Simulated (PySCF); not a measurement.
Compound: benzyl fluoride, C7H7F.
Bonds: F1–C2, C2–C3, C3–C4 (aromatic), C4–C5 (aromatic), C5–C6 (aromatic), C6–C7 (aromatic), C7–C8 (aromatic), C3–C8 (aromatic). Hydrogens: H9, H10 on C2; H11 on C4; H12 on C5; H13 on C6; H14 on C7; H15 on C8.

Probes without a nucleus sit at each ring's centroid and 1 Å off its mean plane on both sides; NICS is minus the shielding there, NICSzz its component along the normal. Level: GIAO CAM-B3LYP/pcSseg-1 (PySCF, non-relativistic, gas phase) on the PBE0-D3(BJ)/def2-SVP geometry, one conformer.

Ring bond lengths (Å): C3–C4 1.399, C4–C5 1.392, C5–C6 1.396, C6–C7 1.393, C7–C8 1.395, C8–C3 1.395.

Question: Give the NICS values of each ring in ppm.

Answer: 
| ring | type | NICS(0) | NICS(1), two faces | NICS(1)zz, two faces | rms pucker (Å) | centre to ring atoms, mean (Å) |
| --- | --- | --- | --- | --- | --- | --- |
| C3–C4–C5–C6–C7–C8 | 6-membered carbocycle; formal bonds all aromatic | -8.6 | -11.3 / -11.3 | -28.7 / -28.7 | 0.00 | 1.39 |

Question: What do they say, and how far can they be read as aromaticity?

Answer: 
- C3–C4–C5–C6–C7–C8: mean NICS(1)zz -28.7 ppm, shielded. The ring is flat and has no four-coordinate atom; by the NICS criterion it is aromatic.

Question: What does the geometric index give? HOMA takes Krygowski's 1993 parameters.

Answer: 
- C3–C4–C5–C6–C7–C8: HOMA 0.99 = 1 − EN − GEO, with mean bond length 1.395 Å, EN = α(Ropt − mean)² = 0.012 and GEO = α × variance = 0.001. The geometric and the magnetic index point the same way.

Question: At the first NICS(1) probe listed for ring C3–C4–C5–C6–C7–C8, 1 Å off the ring, how large is the induced field along the normal in 1 T applied along it?

Answer: NICSzz × B0 = -28.7 ppm × 1 T = -29 μT, against the applied field.

Question: How do the values depend on the level or the medium?

Answer: 
| level | NICS(0), C3–C4–C5–C6–C7–C8 | mean NICS(1)zz, C3–C4–C5–C6–C7–C8 |
| --- | --- | --- |
| CAM-B3LYP/pcSseg-1, gas | -8.6 | -28.7 |
| PBE0/pcSseg-1, gas | -8.6 | -28.7 |
| BHandHLYP/pcSseg-1, gas | -9.1 | -29.5 |
| HF/pcSseg-1, gas | -10.0 | -31.2 |
| PBE0/6-311+G(2d,p), gas | -7.8 | -29.0 |
| PBE0/6-31G, gas | -7.3 | -25.8 |
| PBE0/6-31G*, gas | -9.5 | -28.6 |
| PBE0/STO-3G, gas | -8.6 | -24.1 |

The geometry is the same throughout.

Shape of the structure used: `[F:1][CH2:2][c:3]1[cH:4][cH:5][cH:6][cH:7][cH:8]1`: F1–C2–C3–C4 180°.

Wall times with 15 atoms in the input: PBE0/STO-3G NMR shielding, 7.7 s; HF/pcSseg-1 NMR shielding, 15 s; PBE0/pcSseg-1 NMR shielding, 20 s; PBE0/6-31G* NMR shielding, 23 s; CAM-B3LYP/pcSseg-1 NMR shielding, 24 s; BHandHLYP/pcSseg-1 NMR shielding, 32 s; PBE0/6-311+G(2d,p) NMR shielding, 64 s. They ran on one thread (processor not recorded). This isn't a like-for-like benchmark.
